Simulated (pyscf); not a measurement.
Thermochemistry of product channels of `[O][SiH3]` [doublet] + `[F][C][F]` [singlet] on the doublet surface, in kcal/mol, from CCSD(T)/def2-TZVPP + ΔMP2(QZVPP) energies (ideal gas, 1 atm, RRHO with modes under 100 cm⁻¹ raised to 100, one conformer, R ln 2 for rigid chiral ones). PySCF, gas phase, ωB97X-D3(BJ)/def2-SVP geometries. MP2 and CC: frozen core, UHF for open shells. ΔMP2 is the change of the MP2 total energy from the triple- to the quadruple-zeta basis.

```csv
products,ΔE,ΔH(298 K),ΔG(600 K),ΔG(1200 K)
`[O]` [triplet] + `[F][C]([F])[SiH3]` [doublet],…,+55.7,+59.4,+61.5
`[O]=[C]([F])[F]` + `[SiH3]` [doublet],…,-50.9,-47.9,-44.6
```

### Question
Some entries are withheld; supply them.

### Answer

- `[O]` [triplet] + `[F][C]([F])[SiH3]` [doublet], ΔE: +54.8
- `[O]=[C]([F])[F]` + `[SiH3]` [doublet], ΔE: -52.3

These are energies of the channels, which say nothing of barriers. •O–SiH₃ lies 24.9 kcal/mol over its isomer HO–SiH₂•, and others may lie lower still (electronic energy, ωB97M-D3(BJ)). The CCSD(T) − MP2 part came from the unnamed code, without density fitting, on the same reference. Left out: orbital degeneracy and the spin-orbit lowering of O. The orbital near-degeneracy of the XH₃O or XH₃S radical is left out.
